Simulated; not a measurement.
Input file for the program: R-PBE/def2-TZVPPD on CH3Cl (SMILES CCl) with ghost functions, monomers drawn apart or pushed together. Files ending in .json are basis or fitting sets from the Basis Set Exchange.

Input:
```yaml
crystal:
  periodic: [false, false, false]
  atoms:
    - {symbol: C, position_ang: [0.87115286, -0.74788662, 5.89591895]}
    - {symbol: Cl, position_ang: [-0.03089769, 0.74100943, 6.33232583]}
    - {symbol: H, position_ang: [1.78655823, -0.45595106, 5.39063349]}
    - {symbol: H, position_ang: [1.09349307, -1.29081370, 6.80948983]}
    - {symbol: H, position_ang: [0.24753081, -1.34349217, 5.23676535]}
basis:
  gaussian:
    orbitals: def2-TZVPPD.json
    ghost_atoms:
      - {symbol: C, position_ang: [0.08600622, 0.02345544, -0.02055014]}
      - {symbol: H, position_ang: [1.15752366, -0.17339939, 0.00099563]}
      - {symbol: H, position_ang: [-0.19272529, 0.62391864, 0.84378367]}
      - {symbol: H, position_ang: [-0.16274502, 0.56100141, -0.93448626]}
      - {symbol: H, position_ang: [-0.45702659, -0.92108159, 0.00033043]}
hamiltonian:
  xc: {name: PBE}
scf: {lower_state_search: off}
```

It printed:

```
WARN dft: RAYON_NUM_THREADS=1 ignored (pool sized by the plan → 1); use --threads N
Functional definition: PBE
these checks for a lower state are left out or cut short: stability, starts, cluster_reference, orbital_swaps, neighbouring_geometries, increment
integrals: 0.11 GiB planned
1039 factors; their error is unknown
mean field: 0.89 GiB planned
mean field evaluation 1: about -13596.8550 eV, gradient 5.1e1 eV
mean field evaluation 2: about -13587.1955 eV, gradient 7.5e1 eV
mean field evaluation 4: about -13602.7615 eV, gradient 3.4e0 eV
mean field evaluation 8: about -13602.7840 eV, gradient 3.1e-2 eV
mean field evaluation 16: about -13602.7627 eV, gradient 1.0e-5 eV
mean field -13602.76268480 eV, -499.8923083828 hartree, gradient 3.2e-6 eV, S^2 0.000000; 0 other end points of the search recorded, 0 dependent functions left out
reference -13602.76273552 eV, -499.8923102467 hartree; 13, 13 occupied and 231, 231 virtual orbitals, 1039 factors
Total energy: -13602.76273552 eV, -499.8923102467 hartree
Checks for a lower state left out: stability, starts, cluster_reference, orbital_swaps, neighbouring_geometries, increment
```

Self-consistency was reached.

Cost: about 1.8 core-seconds (a rough figure).
